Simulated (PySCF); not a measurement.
CF4, charge -1, doublet, at the geometry of the source list (a state made from the parent by changing its charge; the spin is typed, not shown lowest) (a gas-phase anion, which may not be bound at this level).

Input for PySCF:
```python
from pyscf import gto, scf

mol = gto.M(
    atom='''
F    -0.036500   -1.030700   -0.814500
C     0.000000    0.000000   -0.000000
F    -0.138600    1.109300   -0.690800
F    -0.977100   -0.097100    0.873400
F     1.152200    0.018400    0.631800
''',
    basis='def2-sv(p)',
    charge=-1,
    spin=1,
    verbose=4,
)

mf = scf.ROHF(mol)
mf.kernel()
mf.analyze()
```

What does this run give for the total energy and nuclear repulsion energy?


| Property | Result |
|---|---|
| total energy | -434.9462 Eh |
| nuclear repulsion energy | 206.8177 Eh |

A gas-phase anion may not be bound at this level; its values then depend on the basis.

These values belong to the state on which the SCF converged, which isn't shown to be the lowest.
